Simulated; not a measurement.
# Nudged elastic band run: HS₂Si

The input (input.yaml):

```yaml
crystal:
  periodic: [false, false, false]
  atoms:
    - { symbol: S, position_ang: [-1.547769, -0.483208, 1.063608] }
    - { symbol: Si, position_ang: [0.151274, 0.032152, -0.016936] }
    - { symbol: S, position_ang: [0.073756, 0.38199, -1.92478] }
    - { symbol: H, position_ang: [1.322738, 0.069055, 0.878107] }
magnetization:
  spin_polarized: true
  initial_magnetization: 1
basis:
  gaussian: { orbitals: def2-SVP }
hamiltonian:
  xc: { name: BHLYP }
  dispersion: d4
neb:
  order_check: false
  images: 5
  f_tol: 0.03
  max_iterations: 60
  final_atoms:
    - { symbol: S, position_ang: [-0.58520263, -0.31746558, 1.10172747] }
    - { symbol: Si, position_ang: [0.51242715, 0.21790297, -0.65202454] }
    - { symbol: S, position_ang: [-0.4038859, 0.38280901, -2.37276447] }
    - { symbol: H, position_ang: [0.47666037, -0.28325741, 1.92306053] }
  initial_path:
    images:
      - { positions_ang: [[-1.547769, -0.483208, 1.063608], [0.151274, 0.032152, -0.016936], [0.073756, 0.38199, -1.92478], [1.322738, 0.069055, 0.878107]] }
      - { positions_ang: [[-1.35076782, -0.44920301, 1.08094056], [0.24941618, 0.0586821, -0.10248011], [-0.00278255, 0.38813835, -2.01507174], [1.10413318, 0.00237156, 1.03661028]] }
      - { positions_ang: [[-1.15376663, -0.41519802, 1.09827313], [0.34755836, 0.0852122, -0.18802421], [-0.0793211, 0.3942867, -2.10536347], [0.88552837, -0.06431188, 1.19511356]] }
      - { positions_ang: [[-0.95676545, -0.38119303, 1.11560569], [0.44570055, 0.1117423, -0.27356832], [-0.15585965, 0.40043504, -2.19565521], [0.66692355, -0.13099532, 1.35361684]] }
      - { positions_ang: [[-0.83291118, -0.35995054, 1.11097962], [0.46794275, 0.14712919, -0.39972039], [-0.23853507, 0.3945597, -2.25469163], [0.60350249, -0.18174935, 1.54343141]] }
      - { positions_ang: [[-0.7090569, -0.33870806, 1.10635355], [0.49018495, 0.18251608, -0.52587247], [-0.32121048, 0.38868436, -2.31372805], [0.54008143, -0.23250338, 1.73324597]] }
      - { positions_ang: [[-0.58520263, -0.31746558, 1.10172747], [0.51242715, 0.21790297, -0.65202454], [-0.4038859, 0.38280901, -2.37276447], [0.47666037, -0.28325741, 1.92306053]] }
```

Run as:

```bash
$ dft run input.yaml --threads 1 --pin off --max-ram 2048MiB --backend cpu --events-out ev --progress --plain --runs-dir out
```

Output, in part (warnings, iteration lines, the closing report on the highest movable image, with atoms numbered from 0):

```
NEB end point (image 0): max|allowed force component| = 1.495e-2 eV/Å (the criterion of neb.relax_end_points is 1.000e-2)
NEB end point (image 6): max|allowed force component| = 3.471e-3 eV/Å (the criterion of neb.relax_end_points is 1.000e-2)
NEB iter   1: max|band force component| = 2.645e0 eV/Å  barrier→ = 1.6394 eV  barrier← = 1.8354 eV  Δτ_max = 0.2000 Å  (469 SCF iters)
NEB iter   2: max|band force component| = 7.585e-1 eV/Å  barrier→ = 1.2928 eV  barrier← = 1.4887 eV  Δτ_max = 0.1233 Å  (200 SCF iters)
NEB iter   3: max|band force component| = 4.291e-1 eV/Å  barrier→ = 1.2637 eV  barrier← = 1.4597 eV  CI = image 3  Δτ_max = 0.0181 Å  (177 SCF iters)
NEB iter   4: max|band force component| = 1.656e-1 eV/Å  barrier→ = 1.2625 eV  barrier← = 1.4585 eV  CI = image 3  Δτ_max = 0.0035 Å  (167 SCF iters)
NEB iter   5: max|band force component| = 3.169e-2 eV/Å  barrier→ = 1.2619 eV  barrier← = 1.4579 eV  CI = image 3  Δτ_max = 0.0067 Å  (144 SCF iters)
NEB iter   6: max|band force component| = 1.649e-2 eV/Å  barrier→ = 1.2618 eV  barrier← = 1.4578 eV  CI = image 3  Δτ_max = 0.0000 Å  (349 SCF iters)
Total energy: -29554.08327026 eV, -1086.0925277047 hartree
Atom 0 at    -0.923698    -0.425321     1.342339 Å, force    -0.001278    -0.000793     0.000941 eV/Å
Atom 1 at     0.140862     0.086882    -0.328180 Å, force     0.000533     0.002353    -0.000186 eV/Å
Atom 2 at     0.076332     0.439715    -2.229292 Å, force     0.000472    -0.001279     0.001872 eV/Å
Atom 3 at     0.706503    -0.101286     1.215131 Å, force     0.000274    -0.000281    -0.002627 eV/Å
Dipole moment:     0.097241    -0.053789     0.372269 e Å
```

The forces met the threshold. A vibrational analysis at the climbing image gives one clearly imaginary mode, 1625i cm⁻¹: a first-order saddle point.

Final band (atoms are numbered from 1 in the order of the input):

```json
{"image": "0", "path coordinate (Å)": "0.00", "energy (kcal/mol)": "0.0", "Si2–H4 (Å)": "1.47", "S1–H4 (Å)": "2.93"}
{"image": "1", "path coordinate (Å)": "0.38", "energy (kcal/mol)": "3.4", "Si2–H4 (Å)": "1.48", "S1–H4 (Å)": "2.56"}
{"image": "2", "path coordinate (Å)": "0.76", "energy (kcal/mol)": "15.3", "Si2–H4 (Å)": "1.53", "S1–H4 (Å)": "2.11"}
{"image": "3", "path coordinate (Å)": "1.14", "energy (kcal/mol)": "29.1", "Si2–H4 (Å)": "1.65", "S1–H4 (Å)": "1.67"}
{"image": "4", "path coordinate (Å)": "1.52", "energy (kcal/mol)": "11.8", "Si2–H4 (Å)": "1.96", "S1–H4 (Å)": "1.38"}
{"image": "5", "path coordinate (Å)": "1.91", "energy (kcal/mol)": "-0.6", "Si2–H4 (Å)": "2.32", "S1–H4 (Å)": "1.34"}
{"image": "6", "path coordinate (Å)": "2.30", "energy (kcal/mol)": "-4.5", "Si2–H4 (Å)": "2.62", "S1–H4 (Å)": "1.34"}
```

Run time: 87 s on 1 thread of Arm Neoverse V2, on a shared host, peak memory 0.16 GiB.
